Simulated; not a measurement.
Born–Oppenheimer molecular dynamics of C2H5FN2S (11 atoms, charge 0, multiplicity 1). It starts from a relaxed structure.

Method: UKS PBE0-D4/STO-3G.

* ensemble: NVE (velocity Verlet)
* time step: 0.5 fs
* steps asked: 59
* starting velocities drawn for: 300 K
* seed: 48591

Frames 0.5 fs apart, positions in Å.

Velocities at 10 fs (Å/ps):

```
N -1.34 -0.02 0.38
C 0.43 -1.70 0.88
S 1.26 2.41 -0.36
C -5.26 -1.67 -1.28
N 1.40 1.34 -4.01
F 2.17 -2.60 1.93
H -5.94 13.03 14.34
H -8.08 -11.37 18.00
H -24.82 -9.50 0.74
H 6.26 6.67 10.93
H 8.39 -4.66 -13.68
```

```xyz
11
Properties=species:S:1:pos:R:3 time_fs=10 energy_less_start_eV=0.173 T=152
N -1.351 -0.848 0.570
C -0.164 -0.124 1.072
S 1.587 -0.690 0.886
C 0.636 0.573 -0.041
N 0.257 0.218 -1.477
F 1.106 1.868 0.129
H -1.606 -1.659 1.194
H -1.032 -1.235 -0.340
H -0.308 0.471 1.986
H -0.306 1.010 -1.871
H 1.195 0.327 -1.974
11
Properties=species:S:1:pos:R:3 time_fs=10.5 energy_less_start_eV=0.176 T=149
N -1.351 -0.848 0.571
C -0.164 -0.125 1.073
S 1.587 -0.689 0.886
C 0.633 0.572 -0.041
N 0.258 0.218 -1.479
F 1.107 1.866 0.130
H -1.608 -1.652 1.201
H -1.036 -1.241 -0.332
H -0.321 0.467 1.986
H -0.303 1.014 -1.866
H 1.199 0.325 -1.981
11
Properties=species:S:1:pos:R:3 time_fs=11 energy_less_start_eV=0.177 T=149
N -1.352 -0.848 0.571
C -0.164 -0.126 1.073
S 1.588 -0.687 0.886
C 0.631 0.572 -0.042
N 0.259 0.219 -1.480
F 1.108 1.865 0.131
H -1.610 -1.646 1.208
H -1.040 -1.248 -0.326
H -0.335 0.462 1.987
H -0.301 1.019 -1.860
H 1.200 0.322 -1.988
11
Properties=species:S:1:pos:R:3 time_fs=11.5 energy_less_start_eV=0.174 T=151
N -1.353 -0.847 0.572
C -0.164 -0.127 1.073
S 1.589 -0.686 0.885
C 0.628 0.571 -0.043
N 0.260 0.220 -1.482
F 1.109 1.864 0.132
H -1.611 -1.639 1.215
H -1.043 -1.257 -0.322
H -0.349 0.457 1.988
H -0.299 1.025 -1.853
H 1.200 0.319 -1.994
11
Properties=species:S:1:pos:R:3 time_fs=12 energy_less_start_eV=0.168 T=156
N -1.353 -0.847 0.573
C -0.163 -0.128 1.073
S 1.589 -0.685 0.885
C 0.626 0.570 -0.043
N 0.262 0.220 -1.484
F 1.110 1.863 0.133
H -1.611 -1.632 1.222
H -1.046 -1.267 -0.320
H -0.364 0.452 1.988
H -0.298 1.032 -1.847
H 1.198 0.316 -2.000
11
Properties=species:S:1:pos:R:3 time_fs=12.5 energy_less_start_eV=0.161 T=162
N -1.354 -0.846 0.574
C -0.163 -0.128 1.073
S 1.589 -0.684 0.885
C 0.625 0.569 -0.044
N 0.264 0.220 -1.485
F 1.111 1.861 0.134
H -1.611 -1.626 1.229
H -1.049 -1.277 -0.321
H -0.379 0.447 1.989
H -0.298 1.040 -1.841
H 1.194 0.313 -2.006
11
Properties=species:S:1:pos:R:3 time_fs=13 energy_less_start_eV=0.159 T=164
N -1.354 -0.846 0.575
C -0.164 -0.129 1.073
S 1.590 -0.683 0.884
C 0.623 0.568 -0.045
N 0.265 0.221 -1.486
F 1.112 1.860 0.135
H -1.610 -1.620 1.236
H -1.052 -1.289 -0.323
H -0.394 0.442 1.990
H -0.297 1.048 -1.835
H 1.189 0.310 -2.011
11
Properties=species:S:1:pos:R:3 time_fs=13.5 energy_less_start_eV=0.163 T=160
N -1.355 -0.845 0.576
C -0.164 -0.130 1.073
S 1.590 -0.682 0.884
C 0.622 0.567 -0.046
N 0.267 0.221 -1.487
F 1.112 1.859 0.136
H -1.609 -1.614 1.243
H -1.054 -1.301 -0.326
H -0.409 0.437 1.990
H -0.297 1.056 -1.828
H 1.183 0.307 -2.016
11
Properties=species:S:1:pos:R:3 time_fs=14 energy_less_start_eV=0.174 T=151
N -1.355 -0.844 0.578
C -0.164 -0.130 1.072
S 1.590 -0.681 0.884
C 0.621 0.566 -0.046
N 0.269 0.221 -1.488
F 1.113 1.858 0.136
H -1.607 -1.609 1.250
H -1.057 -1.313 -0.328
H -0.423 0.432 1.990
H -0.295 1.064 -1.821
H 1.176 0.305 -2.021
11
Properties=species:S:1:pos:R:3 time_fs=14.5 energy_less_start_eV=0.190 T=137
N -1.356 -0.844 0.579
C -0.164 -0.131 1.072
S 1.590 -0.679 0.883
C 0.620 0.565 -0.047
N 0.271 0.222 -1.489
F 1.113 1.856 0.137
H -1.605 -1.605 1.258
H -1.061 -1.325 -0.330
H -0.437 0.428 1.990
H -0.294 1.070 -1.815
H 1.169 0.303 -2.025
11
Properties=species:S:1:pos:R:3 time_fs=15 energy_less_start_eV=0.208 T=122
N -1.356 -0.843 0.580
C -0.165 -0.132 1.071
S 1.591 -0.678 0.883
C 0.619 0.564 -0.048
N 0.273 0.222 -1.490
F 1.114 1.855 0.138
H -1.603 -1.601 1.265
H -1.065 -1.336 -0.330
H -0.450 0.423 1.989
H -0.291 1.076 -1.808
H 1.163 0.301 -2.030
11
Properties=species:S:1:pos:R:3 time_fs=15.5 energy_less_start_eV=0.223 T=109
N -1.357 -0.842 0.581
C -0.166 -0.132 1.071
S 1.591 -0.677 0.882
C 0.619 0.563 -0.049
N 0.274 0.223 -1.490
F 1.114 1.854 0.139
H -1.600 -1.597 1.273
H -1.069 -1.346 -0.328
H -0.461 0.419 1.988
H -0.288 1.079 -1.801
H 1.159 0.300 -2.036
```

Of the whole run (30 fs, mean temperature of the second half 126 K): The conserved energy stayed within 0.11 meV per atom of its start (net change 0.083 meV per atom), so the integration is sound. A run of 0.029 ps of so small a system gives no equilibrium averages. Limits of this set-up: minimal basis.

Time of the run: 6.2 min on 1 thread of Intel(R) Xeon(R) Platinum 8259CL CPU @ 2.50GHz (Skylake/Cascade Lake), with other jobs on the host, peak memory 0.17 GiB.
